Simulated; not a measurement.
in.yaml

```yaml
crystal:
  periodic: [false, false, false]
  atoms:
    - {symbol: C, position_ang: [0.000000, 0.000000, 0.000000]}
    - {symbol: P, position_ang: [0.000000, 0.000000, 1.549700]}
basis:
  gaussian: {orbitals: 6-31G, fitting: {mean_field: def2-universal-jkfit}}
total_charge: 1
correlation: {method: fic_mrcisd_q_relaxed, electrons: valence, active_space: {window: {electrons: 2, orbitals: 9}, states: [{multiplicity: 1, weights: [1, 1, 1, 1]}]}}
scf: {lower_state_search: full}
```

```sh
$ dft run in.yaml --threads 1 --pin off --events-out ev --progress --plain --max-ram 2393MiB
```

The program prints:

```
203 factors; integrals over basis functions are off by at most 1.4e-3 eV
mean field evaluation 1: about -10283.2501 eV, gradient 1.3e1 eV
mean field evaluation 2: about -10282.8683 eV, gradient 1.9e1 eV
mean field evaluation 4: about -10284.0245 eV, gradient 1.1e0 eV
mean field evaluation 8: about -10284.0585 eV, gradient 1.7e-6 eV
mean field evaluation 16: about -10284.0585 eV, gradient 1.8e-3 eV
mean field evaluation 32: about -10283.8634 eV, gradient 1.3e0 eV
mean field evaluation 64: about -10284.0577 eV, gradient 3.8e-1 eV
mean field -10284.05846670 eV, -377.9321778659 hartree, gradient 1.7e-6 eV, S^2 0.000000; 9 other end points of the search recorded, 0 dependent functions left out; unrestricted orbitals would lower it
reference -10284.05846670 eV, -377.9321778659 hartree; 10, 10 occupied and 12, 12 virtual orbitals, 203 factors
state -10285.02505106 eV, -377.9676991861 hartree
state -10285.01093955 eV, -377.9671805977 hartree
state -10284.29221004 eV, -377.9407677753 hartree
state -10280.69439947 eV, -377.8085506757 hartree
contracted CI cycle   1: correlation 0.00000000 eV, 0.0000000000 hartree, residual 1.12e1 eV
contracted CI cycle   2: correlation -2.60455876 eV, -0.0957157688 hartree, residual 3.43e0 eV
contracted CI cycle   3: correlation -2.99798631 eV, -0.1101739648 hartree, residual 1.84e0 eV
...
state -10285.02505106 eV, -377.9676991861 hartree; corrected -10289.65385167 eV, -378.1378044711 hartree
...
state -10285.01093955 eV, -377.9671805977 hartree; corrected -10291.07192220 eV, -378.1899176017 hartree
...
state -10284.29221004 eV, -377.9407677753 hartree; corrected -10283.43695765 eV, -377.9093378298 hartree
...
contracted CI cycle 291: correlation -2.77483001 eV, -0.1019731219 hartree, residual 3.56e0 eV
contracted CI cycle 292: correlation -2.77483018 eV, -0.1019731283 hartree, residual 3.56e0 eV
contracted CI cycle 293: correlation -2.77482901 eV, -0.1019730852 hartree, residual 3.56e0 eV
contracted CI cycle 294: correlation -2.77482918 eV, -0.1019730916 hartree, residual 3.56e0 eV
contracted CI cycle 295: correlation -2.77482801 eV, -0.1019730485 hartree, residual 3.57e0 eV
contracted CI cycle 296: correlation -2.77482818 eV, -0.1019730548 hartree, residual 3.57e0 eV
contracted CI cycle 297: correlation -2.77482701 eV, -0.1019730117 hartree, residual 3.57e0 eV
contracted CI cycle 298: correlation -2.77482718 eV, -0.1019730180 hartree, residual 3.57e0 eV
contracted CI cycle 299: correlation -2.77482601 eV, -0.1019729749 hartree, residual 3.57e0 eV
contracted CI cycle 300: correlation -2.77482618 eV, -0.1019729812 hartree, residual 3.58e0 eV
state -10280.69439947 eV, -377.8085506757 hartree; corrected -10283.75363292 eV, -377.9209754311 hartree
WARN: the results are in doubt because the states' residual is 1.2e1 eV, above 1.4e-3 eV
WARN: the results are in doubt because the states' residual is 3.6e0 eV, above 1.4e-3 eV
Total energy: -10286.97909111 eV, -378.0395088334 hartree
In doubt: the states' residual is 1.2e1 eV, above 1.4e-3 eV
In doubt: the states' residual is 3.6e0 eV, above 1.4e-3 eV
```

The run gave no result to rely on (not converged).

Ran on 1 thread of AMD EPYC 7B13, shared host: 96 s wall, 0.41 GiB peak host memory.
